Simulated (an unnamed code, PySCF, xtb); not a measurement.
Dimer: HCl (SMILES Cl) (first 2 atoms) with H2S (SMILES S); geometry from B3LYP-D3(BJ)/def2-TZVP, rigid monomers moved along the line of their centres of mass till H2···S3 is 4.30 Å.
(charge 0, multiplicity 1):
```xyz
5

Cl    -0.2347     0.3158    -0.7019
H     -0.5117     0.4862     0.5567
S     -1.2352     0.7445     4.7852
H      0.0588     0.5099     5.0595
H     -1.5497    -0.5600     4.8483
```

| level | interaction energy (kcal/mol) | minus MP2/CBS(aug-cc-pV(T+d)Z, aug-cc-pV(Q+d)Z) + ΔCCSD(T)/aug-cc-pV(T+d)Z | cost |
|---|---|---|---|
| GFN-FF | -0.30 | 0.39 | - |
| GFN2-xTB | -0.51 | 0.17 | - |
| HF/STO-3G (no counterpoise) | -0.25 | 0.44 | - |
| HF/aug-cc-pV(T+d)Z | -0.58 | 0.10 | - |
| B3LYP/3-21G (no counterpoise) | -0.66 | 0.03 | - |
| B3LYP/def2-TZVPPD | -0.51 | 0.18 | ×2 |
| PBE0-D3(BJ)/def2-TZVPPD | -0.77 | -0.08 | ×1 |
| PBE0-D4/def2-TZVPPD | -0.76 | -0.07 | ×1 |
| M06-2X/6-31G* (no counterpoise) | -0.79 | -0.10 | - |
| MP2/6-31G* | -0.70 | -0.01 | - |
| MP2/6-31G* (no counterpoise) | -0.75 | -0.06 | - |
| MP2/aug-cc-pV(Q+d)Z | -0.73 | -0.04 | ×2 |
| CCSD/aug-cc-pV(D+d)Z | -0.68 | 0.01 | - |
| MP2/CBS(aug-cc-pV(T+d)Z, aug-cc-pV(Q+d)Z) + ΔCCSD(T)/aug-cc-pV(T+d)Z | -0.69 | 0.00 | ×20 |

 The comparison column counts from a level with limits of its own.

The rows run from -0.79 (M06-2X/6-31G* (no counterpoise)) to -0.25 kcal/mol (HF/STO-3G (no counterpoise)).

Interaction energies are E(AB) − E(A) − E(B) at the monomers' geometry in the complex; basis-set methods are counterpoise corrected. Rows marked so take none.

Cores are frozen in the correlated methods. CBS: X⁻³ extrapolation of the correlation energy, Hartree–Fock from the larger set. Rows in 3-21G, 6-31G*, STO-3G carry no dispersion term and start afresh at each structure (6-31G* with six Cartesian d functions). MP2/6-31G* freezes PySCF's default core.

Run with the unnamed code; PySCF for 3-21G rows, 6-31G* rows, STO-3G rows, the dispersion terms; xtb for the GFN methods. Values without a source in brackets are computed.

Costs are rough ratios of core time to PBE/def2-TZVPPD (about 2.5 s over the structures, on one shared machine); a dash marks a level with no comparable run of its own.
